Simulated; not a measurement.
in.yaml

```yaml
crystal:
  periodic: [false, false, false]
  atoms:
    - {symbol: Br, position_ang: [0.000000, 0.000000, -1.493000]}
    - {symbol: H, position_ang: [0.000000, 0.000000, -0.172000]}
    - {symbol: S, position_ang: [0.000000, 0.000000, 1.665000]}
basis:
  gaussian: {orbitals: 6-31G}
magnetization: {spin_polarized: false, initial_magnetization: 2}
correlation: {active_space: {window: {electrons: 2, orbitals: 4}, fixed_orbitals: true}}
```

```sh
$ dft run in.yaml --threads 1 --pin off --events-out ev --progress --plain --max-ram 2393MiB
```

Log:

```
431 factors; integrals over basis functions are off by at most 5.7e-4 eV
mean field evaluation 1: about -80818.4592 eV, gradient 1.2e1 eV
mean field evaluation 2: about -80818.4617 eV, gradient 1.2e1 eV
mean field evaluation 4: about -80819.4504 eV, gradient 7.2e-1 eV
mean field evaluation 8: about -80819.4570 eV, gradient 2.2e-3 eV
mean field evaluation 16: about -80819.3835 eV, gradient 4.0e-1 eV
mean field evaluation 32: about -80819.2355 eV, gradient 4.9e0 eV
mean field evaluation 64: about -80815.8532 eV, gradient 1.5e0 eV
mean field evaluation 96: about -80819.3820 eV, gradient 1.1e0 eV
mean field -80819.45704883 eV, -2970.0602651489 hartree, gradient 7.6e-6 eV, S^2 2.000000; 11 other end points of the search recorded, 0 dependent functions left out
reference -80819.45704883 eV, -2970.0602651489 hartree; 27, 25 occupied and 17, 19 virtual orbitals, 431 factors
state -80819.45704883 eV, -2970.0602651489 hartree
Total energy: -80819.45704883 eV, -2970.0602651489 hartree
```

Natural occupations: 1.0000 1.0000 0.0000 0.0000.

Ran on 1 thread of Arm Neoverse V1, shared host: 2.4 s wall, 0.22 GiB peak host memory.
